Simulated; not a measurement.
[H···H···CN], doublet in cc-pVDZ: errors against RCCSDT(Q)

Geometry: a point of a hydrogen-transfer path between rigid fragments, not a stationary point.

```xyz
4

H     0.0000    0.0000   -1.5373
H     0.0000    0.0000   -0.7543
N     0.0000    0.0000    1.7258
C     0.0000    0.0000    0.5657
```

Basis cc-pVDZ. Only valence electrons are correlated (noble-gas cores frozen), which leaves 11 electrons in 36 orbitals. Prefix R: restricted or restricted open-shell reference; prefix U: unrestricted. Active spaces: valence = (11e, 10o) chosen from the atoms' valence shells; pair = (3e, 3o) about the gap.

Full CI isn't at hand for all of this; RCCSDT(Q) serves as the reference, and is uncertain by about the last step of the cluster series. The frozen core follows each run's orbitals, which can shift R against U totals by a few meV.

Unrestricted rows (U) aren't spin-pure: their determinants' ⟨S²⟩ exceeds S(S+1) by up to 0.29, so they mix in states of higher spin. For open shells CISD is restricted-active-space CI with the open shells as a complete middle space.

The UHF ⟨S²⟩ is 1.037, the T1 diagnostic (RCCSD) is 0.0292 and the largest doubles amplitude (RCCSD) is 0.101. The T1 diagnostic (UCCSD) is 0.0563.

```json
{"level": "RHF", "E − E(RCCSDT(Q)) (kJ/mol)": "886.4", "share of correlation (%)": "0.00", "wall time": "–"}
{"level": "UHF", "E − E(RCCSDT(Q)) (kJ/mol)": "842.9", "share of correlation (%)": "4.91", "wall time": "–"}
{"level": "RMP2", "E − E(RCCSDT(Q)) (kJ/mol)": "73.6", "share of correlation (%)": "91.70", "wall time": "–"}
{"level": "UMP2", "E − E(RCCSDT(Q)) (kJ/mol)": "131.4", "share of correlation (%)": "85.17", "wall time": "–"}
{"level": "CISD", "E − E(RCCSDT(Q)) (kJ/mol)": "113.1", "share of correlation (%)": "87.24", "wall time": "2.6 s"}
{"level": "RCCSD", "E − E(RCCSDT(Q)) (kJ/mol)": "41.5", "share of correlation (%)": "95.31", "wall time": "–"}
{"level": "UCCSD", "E − E(RCCSDT(Q)) (kJ/mol)": "41.3", "share of correlation (%)": "95.35", "wall time": "–"}
{"level": "RCCSD(T)", "E − E(RCCSDT(Q)) (kJ/mol)": "5.3", "share of correlation (%)": "99.41", "wall time": "5.5 s"}
{"level": "UCCSD(T)", "E − E(RCCSDT(Q)) (kJ/mol)": "7.9", "share of correlation (%)": "99.11", "wall time": "6 s"}
{"level": "BCCD(T)", "E − E(RCCSDT(Q)) (kJ/mol)": "5.5", "share of correlation (%)": "99.38", "wall time": "3.1 s"}
{"level": "RCCSDT", "E − E(RCCSDT(Q)) (kJ/mol)": "4.2", "share of correlation (%)": "99.53", "wall time": "–"}
{"level": "UCCSDT", "E − E(RCCSDT(Q)) (kJ/mol)": "4.3", "share of correlation (%)": "99.52", "wall time": "–"}
{"level": "UCCSDT(Q)", "E − E(RCCSDT(Q)) (kJ/mol)": "0.0", "share of correlation (%)": "100.00", "wall time": "27 s"}
{"level": "CASSCF (pair space)", "E − E(RCCSDT(Q)) (kJ/mol)": "807.4", "share of correlation (%)": "8.91", "wall time": "–"}
{"level": "NEVPT2 (pair space)", "E − E(RCCSDT(Q)) (kJ/mol)": "71.5", "share of correlation (%)": "91.93", "wall time": "2 s"}
{"level": "MRCISD (pair space)", "E − E(RCCSDT(Q)) (kJ/mol)": "95.9", "share of correlation (%)": "89.18", "wall time": "–"}
{"level": "MRCISD+Q (pair space)", "E − E(RCCSDT(Q)) (kJ/mol)": "18.4", "share of correlation (%)": "97.93", "wall time": "3 s"}
{"level": "CASSCF (valence space)", "E − E(RCCSDT(Q)) (kJ/mol)": "448.5", "share of correlation (%)": "49.40", "wall time": "–"}
{"level": "NEVPT2 (valence space)", "E − E(RCCSDT(Q)) (kJ/mol)": "88.5", "share of correlation (%)": "90.01", "wall time": "9.5 s"}
{"level": "MRCISD (valence space)", "E − E(RCCSDT(Q)) (kJ/mol)": "24.8", "share of correlation (%)": "97.20", "wall time": "–"}
{"level": "MRCISD+Q (valence space)", "E − E(RCCSDT(Q)) (kJ/mol)": "2.1", "share of correlation (%)": "99.77", "wall time": "16 s"}
```

The correlation energy at RCCSDT(Q), counted from RHF, is -9.187 eV. That run took 30 s on 1 thread of Intel Xeon Platinum 8488C, shared host.

Times hold each run's SCF and search for its determinant on a shared host, so for small cases they say little of a method's own cost; they ran on 1 thread of Intel Xeon Platinum 8488C.

Natural occupations of CASSCF (valence space) about the gap: 1.975 1.973 1.930 1.930 1.006 0.074 0.074 0.029 0.015; effectively unpaired electrons, Σ n²(2−n)², 1.09.
